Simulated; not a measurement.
**Abstraction of Cl: C4H9Cl + SiH3 → C4H9 + SiH3Cl**

Species: C4H9Cl (2-chlorobutane) `CCC(C)Cl`, singlet; SiH3 (silyl radical) `[SiH3]`, doublet; C4H9 (2-butyl radical) `C[CH]CC`, doublet; SiH3Cl (chlorosilane) `[SiH3]Cl`, singlet. A radical takes Cl: the energy is the difference in strength between the C–Cl bond broken and the Si–Cl bond made.

Shapes, held fixed at every level: PBE0-D4/def2-TZVP. Flexible molecules stand in one conformer, not always the lowest. Programs: an electronic-structure code. The zero-point and thermal change to 298 K, harmonic and unscaled (PBE0-D4/def2-TZVP), is -3.6 kJ/mol.

```csv
level,kind,ΔH(298 K) (kJ/mol),less CCSD(T)/CBS estimate
MP2/def2-SVP,perturbation theory,-75.0,+21.6
HF/def2-SVP,Hartree–Fock,-125.6,-29.0
HF/def2-TZVPP,Hartree–Fock,-132.3,-35.7
B3LYP-D4/def2-TZVPP,global hybrid,-103.1,-6.5
wB97M-V/def2-TZVPP,range-separated hybrid,-102.5,-5.9
B2PLYP/def2-TZVPP,double hybrid,-104.1,-7.5
CCSD/def2-SVP,coupled cluster or CI,-86.1,+10.5
CCSD(T)/CBS estimate,coupled cluster or CI,-96.6,0.0
```

The highest level, CCSD(T)/CBS estimate, gives ΔH(298 K) = -96.6 kJ/mol; the levels span -132.3 to -75.0. The column of differences is taken from that level and isn't an error. No measured value is set beside it here. Open shells run unrestricted. The CBS estimate extrapolates MP2 from def2-TZVPP and def2-QZVPP and adds CCSD(T) − MP2 in the triple-zeta set, cores frozen.

Time and hardware: 24 of the runs behind this (inputs of 4 to 14 atoms) needed 0.41 s to 24 min of wall time each (median 6.3 s), on 2 to 4 threads of various AMD EPYC and Arm Neoverse processors (where recorded). Some hosts were shared, so the times are rough. The program was a development build.
